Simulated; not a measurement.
Input file:

```yaml
crystal:
  periodic: [false, false, false]
  atoms:
    - {symbol: Ge, position_ang: [0.000000, 0.016554, 0.268342]}
    - {symbol: N, position_ang: [0.000000, -0.125470, -1.429175]}
    - {symbol: H, position_ang: [0.000000, 1.295638, 1.130632]}
    - {symbol: H, position_ang: [0.000000, -1.538617, 1.262907]}
    - {symbol: H, position_ang: [0.000000, 0.793576, -1.872005]}
basis:
  gaussian: {orbitals: 6-31G}
magnetization: {spin_polarized: true, initial_magnetization: 4}
correlation: {method: bccd, electrons: outside_noble_gas, diis_vectors: 12}
```

```sh
$ dft run in.yaml --threads 1 --pin off --events-out ev --progress --plain --max-ram 2393MiB
```

Question: How does this run end?

Answer: Converged. The settings were drawn as a stress test.
```
483 factors; integrals over basis functions are off by at most 4.2e-4 eV
mean field evaluation 1: about -57981.8058 eV, gradient 9.8e0 eV
mean field evaluation 2: about -57981.8136 eV, gradient 9.8e0 eV
mean field evaluation 4: about -57982.9007 eV, gradient 1.5e0 eV
mean field evaluation 8: about -57982.9810 eV, gradient 3.6e-1 eV
mean field evaluation 16: about -57983.1083 eV, gradient 5.0e-6 eV
mean field evaluation 32: about -57982.9491 eV, gradient 5.8e-2 eV
mean field evaluation 64: about -57983.1095 eV, gradient 8.4e-3 eV
mean field evaluation 96: about -57982.9532 eV, gradient 2.8e-6 eV
mean field evaluation 128: about -57983.1089 eV, gradient 1.9e-1 eV
mean field evaluation 160: about -57982.4071 eV, gradient 3.3e0 eV
...
cycle   5  -3.76009598 eV  change   -3.2e-4 eV  update   2.0e-3
cycle   6  -3.76000458 eV  change    9.1e-5 eV  update   1.5e-3
cycle   7  -3.76059841 eV  change   -5.9e-4 eV  update   1.1e-3
cycle   8  -3.76081859 eV  change   -2.2e-4 eV  update   6.8e-4
cycle   9  -3.76077937 eV  change    3.9e-5 eV  update   3.3e-4
cycle  10  -3.76087271 eV  change   -9.3e-5 eV  update   1.7e-4
cycle  11  -3.76087492 eV  change   -2.2e-6 eV  update   7.8e-5
cycle  12  -3.76086760 eV  change    7.3e-6 eV  update   4.3e-5
cycle  13  -3.76086902 eV  change   -1.4e-6 eV  update   2.1e-5
cycle  14  -3.76087043 eV  change   -1.4e-6 eV  update   9.4e-6
Total energy: -57987.41423743 eV, -2130.9981679445 hartree
```

The BCCD/6-31G run behind this (5 atoms in its input) took 6.5 s of wall time on one thread of Arm Neoverse V2. The host was shared, so the time is rough. The program was a development build.
